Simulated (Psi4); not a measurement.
**C2H8N2 (1,1-dimethylhydrazine) at TPSS/6-31G(d) (spherical functions)**

Aim: the energy change on altering one bond length of C2H8N2 (1,1-dimethylhydrazine) at TPSS/6-31G* (spherical functions), from 2 runs. 

Program for the calculation: Psi4 1.11.

1 further run of the same task is left out (set aside as unsound or not needed).

## (1) The molecule

The species is C2H8N2 (12 atoms), meant as a singlet with charge 0. As SMILES, `CN(C)N`. The coordinates come from a PBE0-D4/def2-TZVP relaxation. This is a higher conformer, about 14 kJ/mol above the lowest found by a separate search.

Bond lengths: C1–N2 1.445 Å, N2–C3 1.445 Å, N2–N4 1.451 Å, C1–H5 1.093 Å, C1–H6 1.103 Å, C1–H7 1.091 Å, C3–H8 1.091 Å, C3–H9 1.093 Å, C3–H10 1.102 Å, N4–H11 1.018 Å, N4–H12 1.018 Å. Some angles: C1–N2–C3 110.4°, C1–N2–N4 106.9°, C3–N2–N4 106.9°, N2–C1–H5 109.8°, N2–C1–H6 112.4°, N2–C1–H7 109.0°, N2–C3–H8 108.9°, N2–C3–H9 109.8°, N2–C3–H10 112.4°, N2–N4–H11 105.1°.

## (2) A single-point energy at TPSS/6-31G(d) (spherical functions)

Input file job.py:

```python
import psi4

psi4.set_memory('2200 MB')
psi4.set_num_threads(1)
psi4.core.set_output_file('psi4.out', False)

molecule = psi4.geometry("""
0 1
C     -0.549700     1.026070    -0.590450
N      0.254390    -0.153100    -0.366640
C      0.946400    -0.058140     0.898070
N     -0.661470    -1.274130    -0.262710
H     -1.058670     0.950230    -1.555230
H     -1.310520     1.170400     0.194300
H      0.103620     1.899360    -0.624140
H      1.610560     0.807290     0.874430
H      1.561150    -0.949160     1.052020
H      0.253000     0.037910     1.749780
H     -1.081640    -1.360410    -1.185440
H     -0.067120    -2.096310    -0.183980
units angstrom
symmetry c1
""")

options = {'basis': '6-31G*', 'puream': True, 'e_convergence': 1e-09, 'd_convergence': 1e-08, 'scf_type': 'pk', 'dft_radial_points': 99, 'dft_spherical_points': 590}
psi4.set_options(options)

E, wfn = psi4.energy('tpss', return_wfn=True)
psi4.oeprop(wfn, 'LOWDIN_CHARGES', 'MULLIKEN_CHARGES', 'QUADRUPOLE')
print(f'total energy {E:.8f} hartree = {E * 27.211386:.5f} eV')
```

Started as:

```bash
$ python job.py
```

psi4.out:

```text
[...]
  Running in c1 symmetry.
[...]
  Nuclear repulsion =  139.605878147115021
[...]
  Multiplicity = 1
[...]
  Nalpha       = 17
  Nbeta        = 17
[...]
    Number of basis functions: 72
[...]
   @RKS iter   1:  -190.10616630216583   -1.16070e-01   1.21395e-02 ADIIS/DIIS
[...]
   @RKS iter  11:  -190.50036295296215   -2.70006e-12   4.26053e-09 DIIS
[...]
    Orbital Energies [Eh]
    ---------------------
    Doubly Occupied:
       1A    -14.120498     2A    -14.112768     3A    -10.003016
       4A    -10.002946     5A     -0.899205     6A     -0.738235
       7A     -0.649902     8A     -0.552444     9A     -0.450498
      10A     -0.435805    11A     -0.405408    12A     -0.362514
      13A     -0.341724    14A     -0.332297    15A     -0.321114
      16A     -0.263455    17A     -0.142764
[...]
  @RKS Final Energy:  -190.50036295296215
   => Energetics <=
    Nuclear Repulsion Energy =            139.6058781471150212
    One-Electron Energy =                -532.9118434944060709
    Two-Electron Energy =                 230.5513835074191888
    DFT Exchange-Correlation Energy =     -27.7457811130903131
    Empirical Dispersion Energy =           0.0000000000000000
    VV10 Nonlocal Energy =                  0.0000000000000000
    Total Energy =                       -190.5003629529621492
[...]
 Multipole Moments:
 ------------------------------------------------------------------------------------
     Multipole            Electronic (a.u.)      Nuclear  (a.u.)        Total (a.u.)
 ------------------------------------------------------------------------------------
 L = 1.  Multiply by 2.5417464519 to convert [e a0] to [Debye]
 Dipole X            :          0.0193223            0.1268754            0.1461977
 Dipole Y            :         -1.4862472            1.4212493           -0.0649980
 Dipole Z            :         -1.0998350            0.9019218           -0.1979132
 Magnitude           :                                                    0.2544959
 L = 2.  Multiply by 1.3450342976 to convert [e a0^2] to [Debye ang]
 Quadrupole XX       :        -91.2508235           70.7618163          -20.4890072
 Quadrupole XY       :         -3.9034088            3.4318964           -0.4715125
[...]
  Mulliken Charges: (a.u.)
   Center  Symbol    Alpha    Beta     Spin     Total
       1     C     3.15568  3.15568  0.00000 -0.31137
       2     N     3.64202  3.64202  0.00000 -0.28404
       3     C     3.15551  3.15551  0.00000 -0.31103
       4     N     3.79660  3.79660  0.00000 -0.59320
       5     H     0.42575  0.42575  0.00000  0.14851
       6     H     0.43162  0.43162  0.00000  0.13677
       7     H     0.42106  0.42106  0.00000  0.15789
       8     H     0.42112  0.42112  0.00000  0.15777
       9     H     0.42573  0.42573  0.00000  0.14853
      10     H     0.43161  0.43161  0.00000  0.13677
      11     H     0.34667  0.34667  0.00000  0.30666
[...]
```

On the terminal:

```text
total energy -190.50036295 hartree = -5183.77891 eV
```

Wall time 80 s (1 thread of Intel Xeon Platinum 8259CL at 2.50GHz (Skylake/Cascade Lake), shared host); peak memory 1.4 GiB.

## (3) The distorted shape: energy and forces at TPSS/6-31G(d) (spherical functions)

Input file input.inp:

```
memory 2200 mb

molecule {
  C      0.11543014     2.11097715     1.07208320
  N      1.63494002    -0.11733121     1.49502281
  C      2.94264940     0.06211719     3.88497834
  N     -0.09578455    -2.23577088     1.69142204
  H     -2.00059636     1.79567446    -2.93895876
  H     -1.32231129     2.38372132     2.55504578
  H      1.35002601     3.76125608     1.00841833
  H      4.19772990     1.69754287     3.84030521
  H      4.10435853    -1.62166658     4.17590167
  H      1.63231330     0.24362538     5.49447697
  H     -0.88979077    -2.39881645    -0.05228494
  H      1.02737417    -3.78946591     1.84020018
  units au
  symmetry c1
  no_reorient
  no_com
}

set globals {
  basis 6-31G*
  puream true
  e_convergence 1e-09
  d_convergence 1e-08
  scf_type pk
  dft_radial_points 99
  dft_spherical_points 590
}

result, w = gradient("tpss", return_wfn=True)
oeprop(w, "DIPOLE", "LOWDIN_CHARGES", "QUADRUPOLE", title="TPSS")
print_variables()
```

Started as:

```bash
$ psi4 -n 1 input.inp input.out
```

input.out:

```text
[...]
  Running in c1 symmetry.
[...]
  Nuclear repulsion =  136.414986656447866
[...]
  Multiplicity = 1
[...]
  Nalpha       = 17
  Nbeta        = 17
[...]
    Number of basis functions: 72
[...]
   @RKS iter   1:  -189.68454754449536    8.00248e-02   1.37595e-02 ADIIS/DIIS
[...]
   @RKS iter  15:  -190.34205802626653   -5.51381e-12   3.00903e-09 DIIS
[...]
    Orbital Energies [Eh]
    ---------------------
    Doubly Occupied:
       1A    -14.162920     2A    -14.133083     3A    -10.056728
       4A    -10.033843     5A     -0.926097     6A     -0.760694
       7A     -0.659912     8A     -0.563760     9A     -0.469449
      10A     -0.456980    11A     -0.410793    12A     -0.384376
      13A     -0.362849    14A     -0.352924    15A     -0.291749
      16A     -0.217695    17A     -0.172064
[...]
  @RKS Final Energy:  -190.34205802626653
   => Energetics <=
    Nuclear Repulsion Energy =            136.4149866564478657
    One-Electron Energy =                -525.7963245698831543
    Two-Electron Energy =                 226.5703343721376939
    DFT Exchange-Correlation Energy =     -27.5310544849689371
    Empirical Dispersion Energy =           0.0000000000000000
    VV10 Nonlocal Energy =                  0.0000000000000000
    Total Energy =                       -190.3420580262665283
[...]
  -Total Gradient:
     Atom            X                  Y                   Z
    ------   -----------------  -----------------  -----------------
       1       -0.013839377399     0.011195363485    -0.003088635341
       2        0.030203689452    -0.014381840577     0.024661098916
       3       -0.013818832169    -0.006383962118    -0.013145947239
       4        0.006701580689     0.002850652188    -0.006932536269
       5       -0.019664798301    -0.001783823392    -0.037742273699
       6        0.014908932543     0.005865706708     0.017891309410
       7        0.000799884712    -0.001475093100     0.011646408317
       8       -0.002676741447    -0.002817019964    -0.000127092429
       9       -0.002254600439     0.003688448483     0.000640665638
      10        0.001403683750     0.000361165938    -0.000659305276
      11        0.004747520434    -0.004157015537     0.008938174091
      12       -0.006503665615     0.007048993214    -0.002076391770
[...]
 Multipole Moments:
 ------------------------------------------------------------------------------------
     Multipole            Electronic (a.u.)      Nuclear  (a.u.)        Total (a.u.)
 ------------------------------------------------------------------------------------
 L = 1.  Multiply by 2.5417464519 to convert [e a0] to [Debye]
 Dipole X            :        -36.4923796           37.2216690            0.7292894
 Dipole Y            :          1.0000193           -1.3612774           -0.3612581
 Dipole Z            :        -67.1795852           67.9705876            0.7910025
 Magnitude           :                                                    1.1349252
 L = 2.  Multiply by 1.3450342976 to convert [e a0^2] to [Debye ang]
 Quadrupole XX       :       -137.6386598          117.3623129          -20.2763469
 Quadrupole XY       :          0.0256534            0.1572125            0.1828659
[...]
```

It took 1.8 min on 1 thread of Intel Xeon Platinum 8259CL at 2.50GHz (Skylake/Cascade Lake), shared host; peak memory 1.3 GiB.

## (4) Summary of results

At TPSS/6-31G* (spherical functions):

| quantity | value |
| --- | --- |
| first shape: total energy | -190.50036 Eh |
| first shape: dipole moment | 0.65 D |
| first shape: HOMO energy | -3.88 eV |
| first shape: LUMO energy | 1.80 eV |
| first shape: HOMO–LUMO gap | 5.69 eV |
| distorted shape: total energy | -190.34206 Eh |
| distorted shape: dipole moment | 2.88 D |
| distorted shape: HOMO energy | -4.68 eV |
| distorted shape: LUMO energy | -3.10 eV |
| distorted shape: HOMO–LUMO gap | 1.58 eV |
| distorted shape: largest force on an atom | 2.190 eV/Å |
| energy change with the C1–H5 bond stretched from 1.093 to 2.406 Å | 4.308 eV |

In words: One bond (distorted shape) is far stretched, which a spin-restricted single reference describes badly; a broken-symmetry solution may lie lower. With the C1–H5 bond stretched from 1.093 to 2.406 Å the energy rises by 4.31 eV (99 kcal/mol). The first shape isn't relaxed at this level, so the change isn't measured from a minimum. A restricted reference can't describe the breaking bond well at this length. Mulliken charges (first shape) run from -0.59 on N4 to +0.31 on H12.
